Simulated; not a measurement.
Input:

Input:
```yaml
crystal:
  periodic: [false, false, false]
  atoms:
    - {symbol: C, position_ang: [0.00913574, 0.00173503, -1.20562697]}
    - {symbol: C, position_ang: [-0.00077797, -0.00014775, 0.10266711]}
    - {symbol: H, position_ang: [0.02818759, 0.94008178, -1.73766571]}
    - {symbol: H, position_ang: [-0.00183081, -0.93507619, -1.74059173]}
    - {symbol: O, position_ang: [-0.00956292, -0.00181616, 1.26200208]}
basis:
  gaussian:
    orbitals: cc-pVQZ
hamiltonian:
  xc: pbe
magnetization: {spin_polarized: false}
correlation: {method: rpa, electrons: outside_noble_gas}
```

Q: Which total energy does the run end on?

A: -152.67372 Eh (RPA@PBE/cc-pVQZ). The basis has 225 functions.
